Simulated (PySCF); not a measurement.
# isobutyraldehyde (C4H8O): runs on many settings, part 2 of 2

PySCF 2.14.0. Atoms count from 0.

## (5) Excited states and response: PBE0/def2-SVPD

What the job is given:

```
{"job": {"kind": "uv", "xc": "PBE0", "basis": "def2-SVPD", "nstates": 1, "ntriplets": 5, "tda": false, "scf": {"max_cycle": 78}}, "charge": 0, "multiplicity": 1}
C      1.321733    -0.455913     0.046593
C     -0.380626     0.385747    -0.540223
C     -1.174064    -0.738305    -0.140502
C     -0.200423     1.468738     0.362590
O     -0.342188     2.557862    -0.115363
H      1.481403    -1.386580    -0.492607
H      1.290041    -0.676627     1.111710
H      2.163461     0.204698    -0.147149
H      0.063857     0.428083    -1.471660
H     -1.039949    -1.672681    -0.680113
H     -2.102534    -0.277999    -0.469762
H     -1.254318    -0.960931     0.921606
H     -0.223633     1.318623     1.461732
```

Method: TDDFT PBE0/def2-SVPD, vertical, gas phase, core orbitals frozen in the response.

The log of the run:

```text
final grid: 99016 points
cycle   1  E = -231.8018626137  dE =  5.502e-01  |g| = 7.480e-01  |ddm| = 4.988e+00
cycle   2  E = -231.3803279345  dE =  4.215e-01  |g| = 1.616e+00  |ddm| = 3.630e+00
cycle   3  E = -231.9157076680  dE = -5.354e-01  |g| = 1.575e-01  |ddm| = 2.822e+00
cycle   4  E = -231.9206908222  dE = -4.983e-03  |g| = 8.033e-02  |ddm| = 3.732e-01
cycle   5  E = -231.9221874668  dE = -1.497e-03  |g| = 2.852e-02  |ddm| = 1.704e-01
cycle   6  E = -231.9224034879  dE = -2.160e-04  |g| = 5.485e-03  |ddm| = 5.082e-02
cycle   7  E = -231.9224110507  dE = -7.563e-06  |g| = 1.506e-03  |ddm| = 1.101e-02
cycle   8  E = -231.9224115861  dE = -5.354e-07  |g| = 4.229e-04  |ddm| = 3.491e-03
cycle   9  E = -231.9224116290  dE = -4.287e-08  |g| = 4.876e-05  |ddm| = 1.027e-03
cycle  10  E = -231.9224116297  dE = -7.304e-10  |g| = 1.508e-05  |ddm| = 2.051e-04
converged SCF energy = -231.9224116297

Static polarisability (au): isotropic 58.655, principal 47.913 56.430 71.623

Singlet excitations
state   eV       nm        f      main configurations
  1   4.1442    299.2   0.00397   H->L 0.73, H-1->L 0.20

Triplet excitations (Tamm-Dancoff, eV): 3.3946 4.1522 5.3999 6.1944 6.5446
```

Wall time 13 s (1 thread of Arm Neoverse V1, shared host); peak memory 0.74 GiB.

The run ended normally, but its values are not to be used for the molecule: one atom of the first bond was moved so that the bond is 1.3 times as long. Its HOMO lies at -7.04 eV, against -7.38 eV in step 3 (PBE0/def2-SVPD).

## (6) Shielding tensors: BP86/pcSseg-1

Settings changed since step 5:

```diff
@@ -1,4 +1,4 @@
-{"job": {"kind": "uv", "xc": "PBE0", "basis": "def2-SVPD", "nstates": 1, "ntriplets": 5, "tda": false, "scf": {"max_cycle": 78}}, "charge": 0, "multiplicity": 1}
+{"job": {"kind": "nmr", "xc": "BP86", "basis": "pcSseg-1", "pop": true}, "charge": 0, "multiplicity": 1}
 C      1.321733    -0.455913     0.046593
-C     -0.380626     0.385747    -0.540223
+C      0.012226     0.191518    -0.404804
 C     -1.174064    -0.738305    -0.140502
```

Method: GIAO BP86/pcSseg-1 NMR shielding, non-relativistic, gas phase.

The log of the run:

```text
coarse grid: 10392 points
cycle   1  E = -232.2109645031  dE =  4.161e-01  |g| = 8.781e-01  |ddm| = 3.021e+00
cycle   2  E = -231.3540063501  dE =  8.570e-01  |g| = 2.167e+00  |ddm| = 3.503e+00
cycle   3  E = -232.3363956969  dE = -9.824e-01  |g| = 3.845e-01  |ddm| = 3.088e+00
cycle   4  E = -232.3693978862  dE = -3.300e-02  |g| = 1.169e-01  |ddm| = 3.942e-01
cycle   5  E = -232.3724030816  dE = -3.005e-03  |g| = 2.683e-02  |ddm| = 1.058e-01
cycle   6  E = -232.3725589417  dE = -1.559e-04  |g| = 9.269e-03  |ddm| = 2.914e-02
cycle   7  E = -232.3725792311  dE = -2.029e-05  |g| = 1.164e-03  |ddm| = 9.345e-03
cycle   8  E = -232.3725791641  dE =  6.696e-08  |g| = 5.573e-04  |ddm| = 1.551e-03
final grid: 99016 points
cycle   9  E = -232.4303939059  dE = -3.935e-05  |g| = 9.300e-03  |ddm| = 2.658e-02
cycle  10  E = -232.4302923921  dE =  1.015e-04  |g| = 2.429e-02  |ddm| = 2.275e-02
cycle  11  E = -232.4304091036  dE = -1.167e-04  |g| = 3.207e-03  |ddm| = 1.859e-02
cycle  12  E = -232.4304113626  dE = -2.259e-06  |g| = 4.032e-04  |ddm| = 2.416e-03
cycle  13  E = -232.4304114056  dE = -4.303e-08  |g| = 1.028e-04  |ddm| = 6.376e-04
cycle  14  E = -232.4304113774  dE =  2.825e-08  |g| = 2.475e-05  |ddm| = 1.091e-04
cycle  15  E = -232.4304113775  dE = -1.348e-10  |g| = 6.501e-06  |ddm| = 2.190e-05
converged SCF energy = -232.4304113775

GIAO shielding tensors (ppm)
atom      isotropic    diamagn.    paramagn.     s11        s22        s33       span
  0 C      163.879     248.214     -84.335    150.543    158.795    182.300     31.757
  1 C      134.629     249.850    -115.221    117.586    124.623    161.677     44.092
  2 C      163.650     248.243     -84.593    148.848    159.630    182.471     33.623
  3 C      -25.828     249.766    -275.594   -121.263    -25.018     68.796    190.060
  4 O     -338.143     397.262    -735.405   -917.349   -420.730    323.649   1240.999
  5 H       30.601      30.278       0.323     27.183     28.512     36.107      8.924
  6 H       30.625      30.815      -0.189     27.146     29.163     35.567      8.422
  7 H       30.582      29.911       0.671     26.189     28.137     37.422     11.233
  8 H       29.632      32.434      -2.802     26.628     28.758     33.511      6.882
  9 H       30.598      30.288       0.310     27.174     28.483     36.138      8.963
 10 H       30.614      29.941       0.673     26.186     28.206     37.450     11.265
 11 H       30.647      30.813      -0.166     27.166     29.215     35.559      8.393
 12 H       21.827      29.533      -7.706     18.816     21.319     25.347      6.531
```

Wall time 15 s (1 thread of Arm Neoverse V1, shared host).

Key values: δ C3 208.1, C1 47.7, C0 18.5, O4 672.4, H12 9.88, H8 2.07 ppm (means over like atoms).

## (7) Run by run: NMR shifts

Shifts (ppm), means over like atoms, with basis size and wall time:

| run | C3 | C1 | C0 | H12 | H8 | H5 | O4 | functions | time |
| --- | --- | --- | --- | --- | --- | --- | --- | --- | --- |
| PBE0/pcSseg-1 | 209.8 | 44.9 | 18.1 | 9.61 | 2.11 | 1.09 | 688.4 | 125 | 9.1 s |
| BP86/pcSseg-1 | 208.1 | 47.7 | 18.5 | 9.88 | 2.07 | 1.10 | 672.4 | 125 | 15 s |

## (8) Summary of results

What follows sums up all 2 parts.

| quantity | value |
| --- | --- |
| 13C shifts against TMS (PBE0/pcSseg-1, means over atoms taken as alike) | 209.8, 44.9, 18.1 ppm |
| 1H shifts against TMS (PBE0/pcSseg-1, means over atoms taken as alike) | 9.61, 2.11, 1.09 ppm |
| 17O shifts against H2O (PBE0/pcSseg-1) | 688.4 ppm |
| lowest singlet (PBE0/def2-SVPD) | 4.29 eV (289 nm), f = 0.000 |
| brightest single state of those computed | state 3, 7.58 eV, f = 0.047 |
| lowest triplet | 3.64 eV |
| largest coupling of the table (PBE0/6-31G*) | 1J(C,H) C3–H12, 164.7 Hz |
| range of the shift of O4 | 672.4 to 688.4 ppm |
| property runs in this session | 5, of which 0 failed and 1 gave unsound results |

**Reading.** Single values in the summary come from the first sound run of each kind (PBE0/pcSseg-1; PBE0/def2-SVPD; PBE0/6-31G*), which need not be the best level. C3 (aldehyde carbonyl carbon) lies farthest downfield among carbon, at 209.8 ppm; the double bond to the heteroatom, with no lone-pair donor beside it, deshields it most. H12 (hydrogen on an aldehyde carbonyl carbon) lies farthest downfield among hydrogen, at 9.61 ppm; the formyl region, downfield of aromatic protons. At PBE0/pcSseg-1: The largest span, 1294 ppm, is at O4, where the paramagnetic term is -749 ppm. At PBE0/def2-SVPD, states above −ε(HOMO) (7.38 eV) lie where TDDFT describes them poorly and they hang on the basis; the brightest is among them. Of the pairs tabulated at PBE0/6-31G*, C3–H12 couples most strongly (164.7 Hz; Fermi contact 164.8 Hz). Couplings across rotatable bonds belong to this one conformer; where others are populated, the observed values are averages. In ppm, O4 moves most: its shift spreads over 16.0 ppm, from 672.4 (BP86/pcSseg-1) to 688.4 (PBE0/pcSseg-1). Couplings from bases without tight functions are rough.
